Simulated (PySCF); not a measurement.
C3H5P.
Z-matrix (Å and degrees, GFN2-xTB geometry), rows numbered from 1:
```
C 
P   1  1.8743
C   2  1.8358  1  101.15
C   3  1.3080  2   69.12  1   -94.28
H   1  1.0894  2  109.31  3  -100.41
H   1  1.0880  2  111.21  3    20.66
H   1  1.0894  2  109.28  3   141.66
H   3  1.0675  2  146.21  4  -178.20
H   4  1.0674  2  146.18  3   178.07
```

A calculation gives these core lines: C 1s: 290.08 (area 1), 290.60 (area 2) eV; P 1s: 2150.05 eV; P 2p3/2: 136.38 eV.

The calculation used PySCF 2.14.0, delta-SCF UKS SCAN, pcX-2 on the ionised atom, pcseg-1 elsewhere, spin-free X2C. Geometry: GFN2-xTB; no solvent, vibrations or thermal averaging.

Order the carbon atoms by C 1s binding energy.

290.08 eV: C1 (sp3 carbon bound to phosphorus); 290.60 eV: C3/C4 (alkene CH carbon). The listed C 1s values span 0.52 eV, from C1 (bonded to 3 H and P) to C3/C4 (bonded to C (double bond), H and P). Summing the Pauling electronegativity differences to the bonded atoms, each weighted by its formal bond order, gives -1.41 for the lowest site and -0.71 for the highest.

Bonded neighbours of each site: C1: 3 H and P; P2: 3 C; C3/C4: C (double bond), H and P.

Which effective nuclear charge Zeff reproduces each element's mean 1s value in the hydrogen-like formula E = 13.606 eV × Zeff²?

C (Z = 6): mean 290.4 eV, Zeff = 4.62, Z − Zeff = 1.38; P (Z = 15): mean 2150.1 eV, Zeff = 12.57, Z − Zeff = 2.43. Means run over the listed sites, weighted by atom count.

Atoms equivalent by their bonding share one computed value, that of the first of them. For 2p shells one spin-free hole was relaxed; a mean-field spin–orbit operator and the ground-state splitting of the three 2p orbitals were then diagonalised within the shell. The shell's mean is (2 × 2p3/2 + 2p1/2)/3, and the degeneracies 2j + 1 give areas of 2:1. 2p1/2 minus 2p3/2 (ligand field included): P 0.89 eV.

The run took 11 s of wall time on Arm Neoverse V2, one thread, no GPU, on a shared host, and the process peaked at 0.37 GiB of memory.
